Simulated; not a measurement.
Reaction: CH2O2 (SMILES O=CO) → CHO2 (SMILES O=[C]O, doublet) + H (doublet) (the C-H bond breaks)
Each species at its own B3LYP-D3(BJ)/def2-TZVP minimum, one conformer: syn (Z) formic acid and cis-HOCO. The trans conformer of HOCO lies lower, so dissociation to it takes somewhat less than the value worked out here.

Total energies in hartree. Radicals and triplets start from unrestricted determinants; spin-orbit coupling is neglected. Cores are frozen in correlated methods. No relativity. Where a partner has so few electrons that a lower coupled-cluster level is exact, that level stands in.

| species | HF/cc-pVTZ | CCSD(T)/cc-pVTZ | HF/cc-pVQZ | CCSD(T)/cc-pVQZ | CCSD(T)/cc-pVDZ | CCSDT(Q)/cc-pVDZ |
|---|---|---|---|---|---|---|
| 1: CH2O2 (SMILES O=CO) | -188.84121 | -189.50180 | -188.85603 | -189.56158 | -189.30834 | -189.31046 |
| 2: CHO2 (SMILES O=[C]O, doublet) | -188.20541 | -188.83361 | -188.22020 | -188.89190 | -188.64758 | -188.65005 |
| 3: H (doublet) | -0.49981 | -0.49981 | -0.49995 | -0.49995 | -0.49928 | -0.49928 |

### Question
Work out the bond dissociation energy (enthalpy at 298 K, B3LYP-D3(BJ) rigid-rotor harmonic-oscillator terms) in kJ/mol: take Hartree-Fock from cc-pVQZ, extrapolate the CCSD(T) correlation energy as X^-3 (X = 3, 4), and add CCSDT(Q) - CCSD(T) in cc-pVDZ. The further terms named in the bracket sum to -0.01081 hartree. 1 hartree = 2625.5 kJ/mol.

### Answer

Species 1: correlation (64·(-0.70555) - 27·(-0.66059))/37 = -0.73836; step -0.00212; E1 = -188.85603 + (-0.73836) + (-0.00212) = -189.59651
Species 2: correlation (64·(-0.67170) - 27·(-0.62820))/37 = -0.70344; step -0.00247; E2 = -188.22020 + (-0.70344) + (-0.00247) = -188.92611
Species 3: correlation (64·(0.00000) - 27·(0.00000))/37 = 0.00000; step +0.00000; E3 = -0.49995 + (0.00000) + (+0.00000) = -0.49995
-1·E1 +1·E2 +1·E3 -0.01081 = 0.15964 hartree = 419.1 kJ/mol.
